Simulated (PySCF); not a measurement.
CH4, charge -1, doublet, at the geometry of the source list (a state made from the parent by changing its charge; the spin is typed, not shown lowest) (in this run its highest filled SCF level lies above zero, so its values depend strongly on the basis, on diffuse functions most of all). Base run: SCAN/def2-SVP (PySCF).

PySCF was given this input:
```python
from pyscf import gto, scf, dft

mol = gto.M(
    atom='''
C    -0.00000000   -0.00000000    0.00000000
H    -0.70640000   -0.28200000   -0.76870000
H     0.11510000    1.07520000    0.00700000
H    -0.36470000   -0.32970000    0.96310000
H     0.95600000   -0.46350000   -0.20140000
''',
    basis='def2-svp',
    charge=-1,
    spin=1,
    verbose=4,
)

mf = dft.UKS(mol)
mf.xc = 'scan'
mf.kernel()
```

Variants of this job, named by their change:

```json
[
 {"change": "base", "ΔE vs base (µEh)": "0.0", "grid points": "53352", "electrons on the grid": "10.99999"},
 {"change": "grids.atom_grid = (150, 974)", "ΔE vs base (µEh)": "441", "grid points": "410944", "electrons on the grid": "11.00000"},
 {"change": "grids.atom_grid = (50, 194)", "ΔE vs base (µEh)": "170", "grid points": "33216", "electrons on the grid": "10.99998"},
 {"change": "grids.radi_method = delley", "ΔE vs base (µEh)": "366", "grid points": "58536", "electrons on the grid": "10.99999"},
 {"change": "grids.level = 4", "ΔE vs base (µEh)": "526", "grid points": "91440", "electrons on the grid": "11.00000"},
 {"change": "grids.level = 1", "ΔE vs base (µEh)": "-2075", "grid points": "15072", "electrons on the grid": "11.00009"},
 {"change": "grids.becke_scheme = stratmann", "ΔE vs base (µEh)": "-0.7", "grid points": "53352", "electrons on the grid": "10.99999"},
 {"change": "grids.level = 2", "ΔE vs base (µEh)": "1545", "grid points": "32696", "electrons on the grid": "10.99999"},
 {"change": "grids.level = 7", "ΔE vs base (µEh)": "435", "grid points": "287184", "electrons on the grid": "11.00000"},
 {"change": "grids.radi_method = mura_knowles", "ΔE vs base (µEh)": "237", "grid points": "51408", "electrons on the grid": "10.99999"},
 {"change": "grids.prune = dft.gen_grid.sg1_prune", "ΔE vs base (µEh)": "2.5", "grid points": "23592", "electrons on the grid": "11.00001"}
]
```

Open shells are given as the SCF converged; they aren't shown to be the lowest states, and a large step between rows can be another state.
